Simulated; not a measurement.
Debugging a polarisability from point charges of CH3F2N, SMILES NC(F)F (unnamed code's Python interface).

The script, `run_field.py`:
```python
"""Response of CH3F2N to a pair of distant point charges."""

import dft as az
from ase import Atoms
import numpy as np

atoms = Atoms(["N", "C", "F", "F", "H", "H", "H"], positions=[
    [-0.0605, 0.7718, -0.393],
    [0.0736, -0.5243, 0.0813],
    [1.2833, -0.9307, -0.2741],
    [-0.7355, -1.3179, -0.5398],
    [0.5627, 1.405, 0.0512],
    [-1.0411, 1.1294, -0.1404],
    [-0.0212, -0.6012, 1.1692],
])
mol = az.Crystal.molecule_from_ase(atoms)

base = mol.calculation().basis(gaussian="def2-SVP").functional("pbe", dispersion="d4").forces()
# charges +q and -q at -R and +R make a nearly even field 2 k q / R^2 at the centre
centre = np.mean([site.position_ang for site in mol.cartesian_sites], axis=0)
field = 2 * 14.399645 * 4.0 / 25.0 ** 2


def dipole(axis, sign):
    arm = 25.0 * np.eye(3)[axis]
    pair = [{"charge": sign * 4.0, "position_ang": (centre - arm).tolist()}, {"charge": -sign * 4.0, "position_ang": (centre + arm).tolist()}]
    deck = base.input().set(az.key.basis.gaussian.point_charges, pair)
    return np.array(az.Session.from_dict(deck).plan().execute().report()["charge_distribution"]["dipole_moment_e_ang"])


print(f"field {field:.4f} V/A")
alpha = np.array([(dipole(axis, 1) - dipole(axis, -1)) / (2 * field) * 14.399645 for axis in range(3)])
print("polarisability tensor (A^3)")
print(np.array2string(alpha, precision=3, suppress_small=True))
print(f"mean {np.trace(alpha) / 3:.3f} A^3 = {np.trace(alpha) / 3 / 0.14818471:.2f} bohr^3")
```

```console
$ python run_field.py
field 0.1843 V/A
Traceback (most recent call last):
  File "run_field.py", line 32, in <module>
    alpha = np.array([(dipole(axis, 1) - dipole(axis, -1)) / (2 * field) * 14.399645 for axis in range(3)])
                       ~~~~~~^^^^^^^^^
  File "run_field.py", line 28, in dipole
    return np.array(az.Session.from_dict(deck).plan().execute().report()["charge_distribution"]["dipole_moment_e_ang"])
                    ~~~~~~~~~~~~~~~~~~~~~~~~~~~~~~~~~~~~~~~~~~~~~~~~~~^^
TypeError: 'dict' object is not callable
$ echo $?
1
```

Find the fault and give the corrected script.

The fault: report is a dict, not a method. The change:

```diff
--- before
+++ after
@@ -27,3 +27,3 @@
     deck = base.input().set(az.key.basis.gaussian.point_charges, pair)
-    return np.array(az.Session.from_dict(deck).plan().execute().report()["charge_distribution"]["dipole_moment_e_ang"])
+    return np.array(az.Session.from_dict(deck).plan().execute().report["charge_distribution"]["dipole_moment_e_ang"])
```

After the fix:

```console
$ python run_field.py
field 0.1843 V/A
polarisability tensor (A^3)
[[ 2.933 -0.145  0.006]
 [-0.139  3.211 -0.005]
 [ 0.007 -0.008  2.571]]
mean 2.905 A^3 = 19.60 bohr^3
```

Reading the output:
- The geometry is a force-field or estimated start, not a minimum of this method, and the basis set is short of its limit. The field of two point charges is only nearly even.
- Without diffuse functions polarisabilities are unreliable, as a rule too low, and they change with the bond lengths of this unrelaxed start.
- Run time: 9.3 s on 1 thread of Arm Neoverse V1 (shared host), peak memory 0.17 GiB.

(Lines on the test bed's own set-up are left out of the output.)
